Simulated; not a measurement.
System: tetragonal perovskite KNbO3 (high-temperature phase). Method: PBE0 (PAW).

Settings: plane-wave cutoff 460 eV, 6×6×6 k mesh, Fermi–Dirac smearing 0.01 eV, no spin polarisation, scalar-relativistic PAW data made under PBE.

Cell (relaxed at this level):

```
CELL_PARAMETERS angstrom
      3.95430     0.00000     0.00000
      0.00000     3.95430     0.00000
      0.00000     0.00000     4.14508
ATOMIC_POSITIONS crystal
  K  0.50000 0.50000 0.50478
  Nb 0.00000 0.00000 0.02293
  O  0.50000 0.00000 0.97309
  O  0.00000 0.50000 0.97309
  O  0.00000 0.00000 0.46092
```

Estimate the band gap and smallest direct gap on the k points sampled that the calculation returns.


* **band gap**: 3.70 eV (on the SCF k mesh)
* **smallest direct gap on the k points sampled**: 4.63 eV

Note: the relaxation could not lower the start's symmetry, so the cell can be a saddle point above a distorted one.

Spin–orbit coupling is not included.
